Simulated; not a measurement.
Two isomers of C3H3NO: A = `NC=C=C=O`, B = `CC(=O)C#N`.

Calculated with an electronic-structure code (gas phase, PBE0-D4/def2-TZVP geometries, no zero-point term in ΔE). CCSD(T)/CBS adds triple-zeta CCSD(T) − MP2 to the extrapolated MP2 energy (def2 sets, frozen cores). This one scheme is used for every species. DFT in def2-TZVPP. One conformer a species, not always the lowest.

Q: Which isomer does CCSD(T)/CBS put lower? Give the gap. (An estimate is asked.)

A: The calculation gave: B, by 20.4 kcal/mol.

Q: Give E(B) − E(A) in kcal/mol with CCSD(T)/def2-TZVPP, LDA (SPW92), PBE0-D4, PBE-D4, BLYP-D4, MP2/def2-TZVPP, CCSD(T)/def2-SVP. (Best estimate.)

A: Computed: CCSD(T)/def2-TZVPP -22.4, LDA (SPW92) -0.1, PBE0-D4 -10.6, PBE-D4 -6.7, BLYP-D4 -9.4, MP2/def2-TZVPP -20.0, CCSD(T)/def2-SVP -25.6. None reverses the order clearly.

Q: Does the order hold for the free energy at 298.15 K (harmonic terms from PBE0-D4)? (Estimate.)

A: The calculation gave: Yes: G(B) − G(A) = -21.8 kcal/mol, for one conformer each.

Largest T1 diagnostic: 0.019.

Leaving LDA and LC-ωPBE aside and taking each functional with its dispersion term where it has one, the values, not all of them listed here, spread over 12.5 kcal/mol, from ωB97X-V to PBE-D4. LDA lies +6.4 kcal/mol from PBE without D4. At CCSD(T), def2-SVP lies −5.2 kcal/mol from the extrapolated value and def2-TZVPP −2.1 kcal/mol.

Wall-clock times of runs on species here (8 atoms): BLYP-D4/def2-TZVPP single point (2 runs), 1.5 to 2 s each on 2 threads; PBE0-D4/def2-TZVP vibrational analysis (2 runs), 73 s to 1.8 min each on 2 threads, plus one NVIDIA H100 GPU for one of the runs. They ran on AMD EPYC 7R13 or Arm Neoverse V1. The hosts and some GPUs were shared, so the times are rough. The program was a development build.
